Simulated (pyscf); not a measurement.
Single points on ωB97X-D3(BJ)/def2-SVP structures (PySCF, gas phase).

Estimate by transition-state theory (the high-pressure limit) the rate constant of F–C(F)(F)–O–SiH₃ -> O=C(F)–F + F–SiH₃ (singlet surface; C–F, O–Si broken, F–Si formed) at 298 K, with ωB97M-D3(BJ)/def2-TZVP energies (ideal gas, 1 atm, RRHO with modes under 100 cm⁻¹ raised to 100, one conformer, R ln 2 for rigid chiral ones; no tunnelling).

The electronic barrier is 32.2 kcal/mol and the thermal terms add -0.5, so ΔG‡ = 31.7 kcal/mol. With k_BT/h = 6.21e+12 s⁻¹ and RT = 0.592 kcal/mol, k = 3.4e-11 s⁻¹, a half-life of 2.1e+10 s through this channel alone. Wigner's tunnelling factor for 438i cm⁻¹ would be 1.19. A shift of 1 kcal/mol in the barrier changes k by a factor 5.4. This is the saddle that the search found; another between the same sides may lie lower.
